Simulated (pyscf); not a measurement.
Elementary routes open to H₂Ge=AsH (SMILES [GeH2]=[AsH]) + H₂ (SMILES [H][H]) in the gas phase (singlet surface):
A. H₃Ge–AsH₂ (SMILES [GeH3][AsH2]) (H–H broken; As–H, Ge–H formed)
B. AsH₃ (SMILES [AsH3]) + GeH₂ (SMILES [GeH2]) [singlet] (As–Ge, H–H broken; As–H, As–H formed)

Structures and frequencies: ωB97X-D3(BJ)/def2-SVP in PySCF.

Question: Rank the routes by free-energy barrier at 1200 K, lowest first, for ωB97M-D3(BJ)/def2-TZVP energies (ideal gas, 1 atm, RRHO with modes under 100 cm⁻¹ raised to 100, one conformer, R ln 2 for chiral ones without a mode under 150 cm⁻¹).

Answer: B (68.0 kcal/mol), A (69.5 kcal/mol)

Route B is the fastest of these, ahead of the next by 1.5 kcal/mol. The most stable products are those of A (ΔG = +3.5 kcal/mol), whose barrier is 1.5 kcal/mol higher: the kinetic and the thermodynamic product differ. At 298 K A takes the lead. B: On the product side the descent ends in an adduct with a As–Ge contact, 8.7 kcal/mol under the separated species and 27.3 kcal/mol under the saddle at ωB97X-D3(BJ)/def2-TZVP. Only these routes are compared; each barrier is that of the saddle found, and lower ones may exist. Elements up to Kr have no core potential and no relativistic terms here.
